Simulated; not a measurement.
# AlSiH₄ (doublet): inputs that go wrong at distance Al1–H4 along a hydrogen transfer = 1.786 Å

2 inputs are run for AlSiH₄ (doublet) as typed; the log has to tell whether the result can be used and what must change.

Computed with an electronic-structure code, Gaussian basis. Level: the settings change from run to run.

9 further runs of the same task are left out: 2 for a mislabelled method, 4 that didn't finish, 3 set aside as unsound or not needed.

## (1) The system

The geometry derives from fragments relaxed apart (PBE0/def2-TZVP) and kept rigid, so it is no stationary point. A hydrogen atom is moved between rigid fragments.

6 atoms, charge 0, spin multiplicity 2.

Atoms are counted from 1 here; the program's logs count them from 0.

Bond lengths: Al1–H2 1.586 Å, Al1–H3 1.586 Å, Al1–H4 1.786 Å, H4–Si5 1.706 Å, Si5–H6 1.532 Å. Angles: H2–Al1–H3 120.0°, H2–Al1–H4 120.0°, H3–Al1–H4 120.0°, Al1–H4–Si5 180.0°, H4–Si5–H6 105.0°.

## (2) Input 1

in.yaml reads:

```yaml
crystal:
  periodic: [false, false, false]
  atoms:
    - {symbol: Al, position_ang: [-1.729233, 0.025233, 0.000000]}
    - {symbol: H, position_ang: [-2.522157, 1.398618, 0.000000]}
    - {symbol: H, position_ang: [-2.522157, -1.348151, 0.000000]}
    - {symbol: H, position_ang: [0.056767, 0.025233, 0.000000]}
    - {symbol: Si, position_ang: [1.762767, 0.025233, 0.000000]}
    - {symbol: H, position_ang: [2.159201, -1.454280, 0.000000]}
basis:
  gaussian: {orbitals: STO-3G, point_charges: [{charge: -0.50, position_ang: [4.857, -0.434, -0.499]}]}
magnetization: {spin_polarized: false, initial_magnetization: 1}
correlation: {method: fic_mrcisd_q, electrons: outside_noble_gas, active_space: {window: {electrons: 3, orbitals: 3}, states: [{multiplicity: 2, weights: [1, 1]}], root: 5}}
scf: {omitted_lower_state_checks: [cluster_reference]}
```

On the command line:

```console
dft run in.yaml --threads 1 --pin off --events-out ev --progress --plain --max-ram 2393MiB
```

Standard output:

```text
Error: the active space averages no state 5, counted from zero
```

It took 0.04 s on 1 thread of Intel Xeon Platinum 8375C at 2.90GHz, shared host.

What is wrong: The run was refused. The root asked for lies beyond the states averaged. Fix: average more states or name a lower root.

## (3) Input 2

in.yaml reads:

```yaml
crystal:
  periodic: [false, false, false]
  atoms:
    - {symbol: Al, position_ang: [-1.729233, 0.025233, 0.000000]}
    - {symbol: H, position_ang: [-2.522157, 1.398618, 0.000000]}
    - {symbol: H, position_ang: [-2.522157, -1.348151, 0.000000]}
    - {symbol: H, position_ang: [0.056767, 0.025233, 0.000000]}
    - {symbol: Si, position_ang: [1.762767, 0.025233, 0.000000]}
    - {symbol: H, position_ang: [2.159201, -1.454280, 0.000000]}
basis:
  gaussian: {orbitals: cc-pVDZ, point_charges: [{charge: 0.50, position_ang: [6.992, 0.981, 0.466]}]}
magnetization: {spin_polarized: false, initial_magnetization: 1}
hamiltonian: {xc: pbe0}
correlation: {active_space: {window: {electrons: 3, orbitals: 3}}}
scf: {lower_state_search: off}
```

Launched as before.

Standard output:

```text
Error: invalid value for `correlation.active_space`: it starts from restricted Hartree–Fock orbitals; set hamiltonian.xc: hf without magnetization.spin_polarized
```

Run time: 0.03 s. Hardware: 1 thread of Intel Xeon Platinum 8375C at 2.90GHz, shared host.

**Diagnosis.** The run was refused. An active space is asked on a functional's orbitals. To mend it, start from Hartree-Fock.

## (4) How the runs ended

```
input                 level    ended                                                cause    time
    1  MRCISD+Q(3,3)/STO-3G  refused   the root asked for lies beyond the states averaged  0.04 s
    2   CASSCF(3,3)/cc-pVDZ  refused  an active space is asked on a functional's orbitals  0.03 s
```

2 refused.
